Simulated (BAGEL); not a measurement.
**CHN3O (SMILES c1nnon1): B3LYP/6-31G(d) (density fitting with qzvpp-jkfit, spherical functions)**

What is the energy change on altering one bond length of CHN3O at B3LYP/6-31G* (density fitting with qzvpp-jkfit, spherical functions)? 

Program for the calculation: BAGEL 1.2.2.

1 further run of the same task is left out (set aside as unsound or not needed).

## Step 1: The molecule

CHN3O: 6 atoms, total charge 0, spin state singlet. SMILES: `c1nnon1`. The shape is that of a GFN2-xTB optimisation.

Bond lengths: C1–N2 1.362 Å, N2–N3 1.246 Å, N3–O4 1.352 Å, C1–N5 1.302 Å, O4–N5 1.328 Å, C1–H6 1.068 Å. Angles: C1–N2–N3 107.2°, N2–C1–N5 110.3°, N2–N3–O4 108.8°, N3–O4–N5 109.0°, C1–N5–O4 104.8°, N2–C1–H6 124.6°, N5–C1–H6 125.1°.

## Step 2: A single-point energy at B3LYP/6-31G(d) (density fitting with qzvpp-jkfit, spherical functions)

Input file dft.json:

```json
{ "bagel": [

{
  "title": "molecule",
  "basis": "6-31gs.json",
  "df_basis": "qzvpp-jkfit",
  "angstrom": true,
  "geometry": [
    { "atom": "C", "xyz": [    0.082870,    0.599490,    0.418470 ] },
    { "atom": "N", "xyz": [    0.239500,   -0.699030,    0.799790 ] },
    { "atom": "N", "xyz": [    0.009370,   -1.405890,   -0.200060 ] },
    { "atom": "O", "xyz": [   -0.297710,   -0.599990,   -1.241570 ] },
    { "atom": "N", "xyz": [   -0.248050,    0.664310,   -0.838840 ] },
    { "atom": "H", "xyz": [    0.214020,    1.441110,    1.062200 ] }
  ]
},
{
  "title": "ks",
  "xc_func": "b3lyp"
},
{
  "title": "print",
  "file": "orbitals.molden",
  "orbitals": true
}

]}
```

The basis set 6-31G* is read from a file made from the Basis Set Exchange's data (not shown).

Run with:

```sh
$ BAGEL_NUM_THREADS=1 BAGEL dft.json > dft.out
```

Standard output:

```text
* using 1 threads per process

  ===============================================================
  ===============================================================

  *** Geometry ***

  { "atom" : "C", "xyz" : [      0.156602,      1.132872,      0.790794 ] },
  { "atom" : "N", "xyz" : [      0.452589,     -1.320975,      1.511384 ] },
  { "atom" : "N", "xyz" : [      0.017707,     -2.656747,     -0.378059 ] },
  { "atom" : "O", "xyz" : [     -0.562590,     -1.133817,     -2.346227 ] },
  { "atom" : "N", "xyz" : [     -0.468747,      1.255364,     -1.585178 ] },
  { "atom" : "H", "xyz" : [      0.404439,      2.723303,      2.007267 ] },

  Number of auxiliary basis functions:      401

  Since a DF basis is specified, we compute 2- and 3-index integrals:
    o Being stored without compression. Storage requirement is 0.017 GB

  Number of basis functions:       72
  Number of electrons      :       36

    * METHOD: MOLECULE                             0.74

  *** Kohn-Sham DFT ***

    * Removing 12315 points whose weight is below 1.00e-10
    * Grid points: 77121

  === Nuclear Repulsion ===
   167.9705921777

       - DIIS with orbital gradients will be used.

  === KS iteration (b3lyp / 6-31gs.json) ===
      0       -250.73875832          0.17671650           0.61
      1       -221.24876558          0.23688214           0.84
      2       -225.44984040          0.26154192           0.99
      3       -270.53368281          0.11298275           0.78
      4       -272.69724340          0.11761346           0.82
      5       -277.64165833          0.03493866           0.74
      6       -277.80676925          0.02842157           0.69
      7       -278.03273503          0.00995681           0.73
      8       -278.06103610          0.00410875           0.61
      9       -278.06173106          0.00394269           0.55
     10       -278.06634237          0.00088928           0.59
     11       -278.06653522          0.00036482           0.83
     12       -278.06656875          0.00015997           0.68
     13       -278.06656691          0.00017344           1.04
     14       -278.06657425          0.00008504           0.90
     15       -278.06657677          0.00000684           0.76
     16       -278.06657677          0.00000608           0.84
     17       -278.06657678          0.00000152           0.60
     18       -278.06657678          0.00000118           0.86
     19       -278.06657678          0.00000033           0.88
     20       -278.06657678          0.00000016           0.75
     21       -278.06657678          0.00000005           1.07
     22       -278.06657678          0.00000004           0.99
     23       -278.06657678          0.00000001           0.79
    * SCF iteration converged.

    * Permanent dipole moment:
           (   -0.070550,    -0.675378,    -0.383963) a.u.

    * METHOD: KS                                  20.86

    * METHOD: PRINT                                0.02

  ===============================================================
```

It took 23 s on 1 thread of Intel Xeon at 2.50GHz (Skylake/Cascade Lake), shared host; peak memory 0.28 GiB.

## Step 3: The distorted shape

Input file dft.json:

```json
{ "bagel": [

{
  "title": "molecule",
  "basis": "6-31gs.json",
  "df_basis": "qzvpp-jkfit",
  "angstrom": true,
  "geometry": [
    { "atom": "C", "xyz": [       0.017295,       0.178680,       0.096605 ] },
    { "atom": "N", "xyz": [       0.173925,      -1.119840,       0.477925 ] },
    { "atom": "N", "xyz": [      -0.056205,      -1.826700,      -0.521925 ] },
    { "atom": "O", "xyz": [      -0.363285,      -1.020800,      -1.563435 ] },
    { "atom": "N", "xyz": [      -0.313625,       0.243500,      -1.160705 ] },
    { "atom": "H", "xyz": [       0.214020,       1.441110,       1.062200 ] }
  ]
},

{ "title": "ks", "xc_func": "b3lyp" },

{ "title": "print", "file": "orbitals.molden", "orbitals": true }

]}
```

The basis set 6-31G* is read from a file made from the Basis Set Exchange's data (not shown).

Run with:

```sh
$ BAGEL_NUM_THREADS=1 BAGEL dft.json > dft.out
```

Standard output:

```text
* using 1 threads per process

  ===============================================================
  ===============================================================

  *** Geometry ***

  { "atom" : "C", "xyz" : [      0.032683,      0.337656,      0.182557 ] },
  { "atom" : "N", "xyz" : [      0.328671,     -2.116191,      0.903147 ] },
  { "atom" : "N", "xyz" : [     -0.106212,     -3.451963,     -0.986295 ] },
  { "atom" : "O", "xyz" : [     -0.686509,     -1.929032,     -2.954464 ] },
  { "atom" : "N", "xyz" : [     -0.592665,      0.460148,     -2.193415 ] },
  { "atom" : "H", "xyz" : [      0.404439,      2.723303,      2.007267 ] },

  Number of auxiliary basis functions:      401

  Since a DF basis is specified, we compute 2- and 3-index integrals:
    o Being stored without compression. Storage requirement is 0.017 GB

  Number of basis functions:       72
  Number of electrons      :       36

    * METHOD: MOLECULE                             0.49

  *** Kohn-Sham DFT ***

    * Removing 11726 points whose weight is below 1.00e-10
    * Grid points: 77710

  === Nuclear Repulsion ===
   165.9826050761

       - DIIS with orbital gradients will be used.

  === KS iteration (b3lyp / 6-31gs.json) ===
      0       -250.98468277          0.17547730           0.71
      1       -224.21319136          0.24454067           0.59
      2       -226.95350785          0.26227455           0.49
      3       -271.18037278          0.11122780           0.47
      4       -272.68649659          0.11132430           0.64
      5       -277.03572962          0.05129292           0.72
      6       -277.64328869          0.03152070           0.54
      7       -277.88056468          0.01791468           0.52
      8       -277.97354436          0.00583977           0.53
      9       -277.98264770          0.00290276           0.56
     10       -277.98476559          0.00158971           0.46
     11       -277.98552640          0.00020012           0.44
     12       -277.98553912          0.00007047           0.49
     13       -277.98553975          0.00005117           0.48
     14       -277.98554050          0.00002078           0.48
     15       -277.98554063          0.00000476           0.46
     16       -277.98554064          0.00000181           0.46
     17       -277.98554064          0.00000214           0.49
     18       -277.98554064          0.00000097           0.48
     19       -277.98554064          0.00000016           0.47
     20       -277.98554064          0.00000015           0.51
     21       -277.98554064          0.00000002           0.44
     22       -277.98554064          0.00000001           0.50
     23       -277.98554064          0.00000000           0.49
    * SCF iteration converged.

    * Permanent dipole moment:
           (   -0.077277,    -0.697347,    -0.413350) a.u.

    * METHOD: KS                                  13.46

    * METHOD: PRINT                                0.01

  ===============================================================
```

Run time: 15 s. Hardware: 1 thread of Intel Xeon at 2.50GHz (Skylake/Cascade Lake), shared host; peak memory 0.28 GiB.

## Step 4: Results

At B3LYP/6-31G* (density fitting with qzvpp-jkfit, spherical functions):

| quantity | value |
| --- | --- |
| first shape: total energy | -278.06658 Eh |
| first shape: dipole moment | 1.98 D |
| first shape: HOMO energy | -9.11 eV |
| first shape: LUMO energy | -2.06 eV |
| first shape: HOMO–LUMO gap | 7.04 eV |
| distorted shape: total energy | -277.98554 Eh |
| distorted shape: dipole moment | 2.07 D |
| distorted shape: HOMO energy | -9.16 eV |
| distorted shape: LUMO energy | -2.08 eV |
| distorted shape: HOMO–LUMO gap | 7.08 eV |
| energy change with the C1–H6 bond stretched from 1.068 to 1.602 Å | 2.205 eV |

In words: With the C1–H6 bond stretched from 1.068 to 1.602 Å the energy rises by 2.21 eV (213 kJ/mol). The first shape isn't relaxed at this level, so the change isn't measured from a minimum.
